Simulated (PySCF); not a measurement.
C5H10S.
Cartesian coordinates in Å at the GFN2-xTB level; atoms count from 1:
```
atom  x, y, z in Å
C1     2.4266    0.0906    0.4375
C2     1.0591   -0.5535    0.6218
C3    -0.0424    0.2514   -0.0668
C4    -1.3979   -0.3764    0.1253
C5    -2.6281    0.4471    0.0704
S6    -2.2119   -0.1326    1.7238
H7     3.1933   -0.4970    0.9359
H8     2.4360    1.0939    0.8575
H9     2.6783    0.1587   -0.6189
H10    1.0740   -1.5665    0.2132
H11    0.8257   -0.6265    1.6863
H12    0.1629    0.3135   -1.1403
H13   -0.0553    1.2667    0.3357
H14   -1.4747   -1.3992   -0.2319
H15   -2.5237    1.5144   -0.0734
H16   -3.5296    0.0244   -0.3525
```

Theory: PySCF, TDDFT CAM-B3LYP/def2-SVPD, vertical, gas phase, core orbitals frozen in the response.

Ground-to-excited transition dipoles (e·a0, same axes as the geometry; the sign carries no meaning), for the states with f of 0.002 or more among the lowest 8:

| state | E (hartree) | μx | μy | μz |
| --- | --- | --- | --- | --- |
| S2 | 0.2258 | -0.240 | -0.320 | -0.071 |
| S3 | 0.2399 | -0.298 | -0.260 | 0.318 |
| S4 | 0.2512 | 0.077 | 0.136 | 0.417 |
| S5 | 0.2662 | 0.166 | 0.026 | 0.130 |
| S6 | 0.2814 | -0.339 | -0.026 | 0.274 |
| S7 | 0.2904 | -0.225 | 0.203 | 0.249 |
| S8 | 0.2941 | 0.206 | -0.195 | 0.388 |

Q: What oscillator strength does each state have?

A: f = (2/3) ΔE |μ|² with ΔE in hartree (27.2114 eV).

```tsv
state	|μ|² (au)	|μ| (D)	f
S2	0.165	1.03	0.025
S3	0.258	1.29	0.041
S4	0.198	1.13	0.033
S5	0.045	0.54	0.008
S6	0.191	1.11	0.036
S7	0.154	1.00	0.030
S8	0.231	1.22	0.045
```

Q: Which bond between heavy atoms lies closest to the direction of the S8 transition dipole?

A: C5–S6, at 14° from it; next C2–C3 at 27°.

Q: What angle do the transition dipoles of S3 and S8 make?

A: |cos θ| = |μa·μb| / (|μa| |μb|) = 0.46, so θ ≈ 63° (taken between 0 and 90°, since the signs are arbitrary).

Q: How is the summed strength of these states shared among x, y and z?

A: (2/3) Σ ΔE μα² gives 0.068 for x, 0.045 for y and 0.105 for z, 0.218 in all.

Q: What peak molar absorption coefficient would the strongest computed level give as a lone Gaussian band 0.4 eV wide at half height?

A: ε(max) = 2.175×10⁸ f / FWHM, with the width in cm⁻¹. S8: 2.175×10⁸ × 0.0453 / 3226 ≈ 3100 L mol⁻¹ cm⁻¹.

One conformer stands for the species.

Without π bonds the low states may be Rydberg-like; a valence basis with one diffuse set may place them up to an eV too high.

Timing: the TDDFT CAM-B3LYP/def2-SVPD run behind this (16 atoms in its input) took 86 s (wall time) on one thread (processor not recorded).
